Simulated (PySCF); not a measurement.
An unknown is described by computed data only.

Formula: C3H5N3.

| Item | Value |
| --- | --- |
| Rotational structure | rotational constants A, B, C: 9.721, 3.819, 2.790 GHz [GFN2-xTB] |
| Dipole | 3.32 D [PBE0/def2-SVPD] |
| XPS | C1s 291.7, C1s 292.2, C1s 292.6, N1s 404.6, N1s 405.4, N1s 407.4 eV [ΔSCF SCAN, pcX-2 on the ionised atom, pcseg-1 elsewhere, spin-free X2C] |
| UV, strongest line | among the 8 lowest singlet transitions: S2 at 6.98 eV (178 nm, f = 0.109) [TDDFT PBE0/def2-SVPD] |
| Polarisability | 53.2 au [PBE0/def2-SVPD] |
| Triplet | lowest triplet excitation (Tamm–Dancoff): 4.89 eV [TDA PBE0/def2-SVPD] |

Gas-phase values; electronic properties from PySCF, density fitting. Levels stand in brackets. Isolated species at its GFN2-xTB geometry, gas phase.

Task: What is the compound? Reason from the data.

Result: Numbering: `[CH3:1][n:2]1[cH:3][n:4][cH:5][n:6]1`. Its formula, C3H5N3, gives 3 degrees of unsaturation: 1 ring and 2 π bonds in the structure found (Kekulé form). The core levels belong to: C1s 291.7 eV, aromatic CH next to a ring nitrogen [C5]; C1s 292.2 eV, aromatic CH next to a ring nitrogen [C3]; C1s 292.6 eV, N-methyl carbon [C1]; N1s 404.6 eV, pyridine-type nitrogen [N4]; N1s 405.4 eV, pyridine-type nitrogen [N6]; N1s 407.4 eV, pyrrole-type nitrogen [N2]. By its constants the optimised geometry is an asymmetric top. Structure: `CN1C=NC=N1`. Computed isomers that give other values at the same levels: `Cn1nccn1` (core binding energies: C1s 291.2 (×2), C1s 292.4, N1s 405.6 (×2), N1s 407.9 eV); `Cn1cnnc1` (dipole moment: 6.18 D; this holds for the one conformer computed); `Cc1cnn[nH]1` (core binding energies: C1s 291.0, C1s 291.7, C1s 291.9, N1s 405.3, N1s 406.1, N1s 407.3 eV). The assignments are read from this structure; whether some other isomer fits the data as well wasn't checked.

Timing: 5 timed runs behind this (inputs of 11 atoms) took 14 to 45 s of wall time each (median 27 s), on one thread of Arm Neoverse V1 or Arm Neoverse V2 (where recorded). Some hosts were shared, so the times are rough.
